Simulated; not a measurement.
This script for the interaction energy of a dimer with the counterpoise correction of H₃N, SMILES N with the program, Python API holds a mistake.

`h3n_dimer.py`
```python
import dft as az

ECUT = 'def2-SVPD'
XC = 'PBE'

FIRST = [
    ('N', (-0.0682, 0.2428, 0.1081)),
    ('H', (0.4919, -0.3005, 0.7534)),
    ('H', (-0.892, -0.3006, -0.1184)),
    ('H', (0.4682, 0.3583, -0.7431)),
]
SECOND = [
    ('N', (0.9717, 1.508, -3.1991)),
    ('H', (0.1459, 1.0781, -2.801)),
    ('H', (1.0741, 2.4246, -2.7812)),
    ('H', (0.804, 1.638, -4.1893)),
]

def energy(atoms, ghosts=()):
    molecule = az.Crystal.molecule()
    for symbol, xyz in atoms:
        molecule = molecule.atom(symbol, xyz)
    calc = molecule.calculation().basis(ECUT).functional(XC)
    deck = calc.input()
    if ghosts:
        deck = deck.set(az.key.basis.gaussian.ghost_atoms, [{'symbol': s, 'position_ang': list(xyz)} for s, xyz in ghosts])
    return az.Session.from_dict(deck).plan().execute().report['free_energy_ev']

both = energy(FIRST + SECOND)
alone = energy(FIRST) + energy(SECOND)
ghosted = energy(FIRST, SECOND) + energy(SECOND, FIRST)
print(f'dimer {both:.6f} eV')
print(f'interaction, uncorrected   {96.485332 * (both - alone):8.3f} kJ/mol')
print(f'interaction, counterpoise  {96.485332 * (both - ghosted):8.3f} kJ/mol')
print(f'basis-set superposition    {96.485332 * (alone - ghosted):8.3f} kJ/mol')
```

Running `python h3n_dimer.py` prints:
```text
Traceback (most recent call last):
  File "h3n_dimer.py", line 29, in <module>
    both = energy(FIRST + SECOND)
  File "h3n_dimer.py", line 23, in energy
    calc = molecule.calculation().basis(ECUT).functional(XC)
           ~~~~~~~~~~~~~~~~~~~~~~~~~~~~^^^^^^
  ...
dft.errors.InputError: .basis: cutoff (an energy: a number in eV, or e.g. 30 * az.Ry) is a number, got 'def2-SVPD'
```
(Library frames cut from the traceback.)

What is wrong, and how is it mended?

The fault: the basis name must go under gaussian=. The correction:

```diff
--- before
+++ after
@@ -2,3 +2,3 @@
 
-ECUT = 'def2-SVPD'
+BASIS = 'def2-SVPD'
 XC = 'PBE'
@@ -22,3 +22,3 @@
         molecule = molecule.atom(symbol, xyz)
-    calc = molecule.calculation().basis(ECUT).functional(XC)
+    calc = molecule.calculation().basis(gaussian=BASIS).functional(XC)
     deck = calc.input()
```

The mended script runs so:

Output of `python h3n_dimer.py`:
```text
dimer -3072.115141 eV
interaction, uncorrected     -5.329 kJ/mol
interaction, counterpoise    -2.887 kJ/mol
basis-set superposition       2.442 kJ/mol
```

Reading the output:
- Total energies depend on the basis set; only differences at equal settings carry meaning.
- The dimer is a generated trial pose of unrelaxed monomers, not a minimum, so the figure is no binding energy, and the basis set is small.
- This level lacks the dispersion part of the attraction (electrostatics and induction are there), which can decide the sign where the interaction is weak.
- Timing: 2 s on 1 thread of Intel(R) Xeon(R) 6975P-C (Granite Rapids), on a shared host, peak memory 0.16 GiB.

(Lines on the test bed's own set-up are left out of the output.)
